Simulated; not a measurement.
System: C₄H₂FO (charge 0, doublet). SMILES: c1[c]c(F)oc1
Geometry: optimised at B3LYP-D3(BJ)/def2-TZVP.

Wanted: enthalpy of formation at 298 K, in kcal/mol. Set-up: no spin-orbit coupling; 6-31G* and kin with 6d, 5d where marked; no dispersion term unless named; non-relativistic; open shells spin-unrestricted. Ab initio and DFT rows: single points at B3LYP-D3(BJ) geometries, with unscaled harmonic terms from B3LYP/6-31G* at its own minima, enthalpies of formation by atomisation with measured atoms.

```csv
species,coefficient,"E at B3LYP/6-31G*, Eh","E at PBE0/def2-TZVPD, Eh","H(298 K) - E, kcal/mol"
Fc1[c]cco1,+1,-328.54690,-328.33606,34.54
C atom,-4,-37.84628,-37.80543,-
F atom,-1,-99.71553,-99.67703,-
H atom,-2,-0.50027,-0.50104,-
O atom,-1,-75.06062,-75.01925,-
```

The atoms take no thermal term, since their enthalpies of formation at 0 K are used: the result is the sum of coefficient times E, plus the molecule's thermal term, plus number times (enthalpy of formation minus H(298) - H(0)) over the atoms. Measured values of the atoms (G2/97 table in ASE), kcal/mol:

```csv
atom,number,enthalpy of formation of the gas at 0 K,H(298) - H(0) of the element's standard state
C,4,169.98,0.25
F,1,18.47,1.05
H,2,51.63,1.01
O,1,58.99,1.04
```

 1 Eh = 627.5095 kcal/mol.

Work the quantity out at each level.


- B3LYP/6-31G*: the sum of coefficient times E is -1.38509 Eh, or -869.16 kcal/mol; the thermal terms add 34.54; the atoms' measured terms add 855.53. Result: 20.9 kcal/mol.
- PBE0/def2-TZVPD: the sum of coefficient times E is -1.41598 Eh, or -888.54 kcal/mol; the thermal terms add 34.54; the atoms' measured terms add 855.53. Result: 1.5 kcal/mol.
